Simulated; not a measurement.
Input file for the program: R-wB97M-V/def2-TZVPPD on H2S (SMILES S) with ghost functions, monomers drawn apart or pushed together. Files ending in .json are basis or fitting sets from the Basis Set Exchange.

Input:
```yaml
crystal:
  periodic: [false, false, false]
  atoms:
    - {symbol: S, position_ang: [0.12225187, 0.46331974, 0.72926504]}
    - {symbol: H, position_ang: [0.65053172, 0.15305370, 1.92706212]}
    - {symbol: H, position_ang: [1.24509591, 0.13301200, 0.07201142]}
basis:
  gaussian:
    orbitals: def2-TZVPPD.json
    ghost_atoms:
      - {symbol: C, position_ang: [1.03311024, -0.13688932, 6.62222053]}
      - {symbol: C, position_ang: [-0.06496607, -0.87618448, 6.51291076]}
      - {symbol: C, position_ang: [-1.43795818, -0.34520347, 6.25299111]}
      - {symbol: H, position_ang: [0.99977677, 0.94340682, 6.53317429]}
      - {symbol: H, position_ang: [2.00122495, -0.58284409, 6.81064484]}
      - {symbol: H, position_ang: [0.01890924, -1.95544966, 6.61020633]}
      - {symbol: H, position_ang: [-2.12199699, -0.62042210, 7.06059575]}
      - {symbol: H, position_ang: [-1.43625604, 0.74152669, 6.15964538]}
      - {symbol: H, position_ang: [-1.85192793, -0.76951178, 5.33358791]}
hamiltonian:
  xc: {name: wB97M-V}
scf: {lower_state_search: off}
```

**Question.** What total energy does the run end on?

**Answer.** -399.3749 hartree.

**Question.** How many basis functions does it have, and what does it roughly cost on one machine?

**Answer.** 298 functions; around 12 core-seconds (rough).
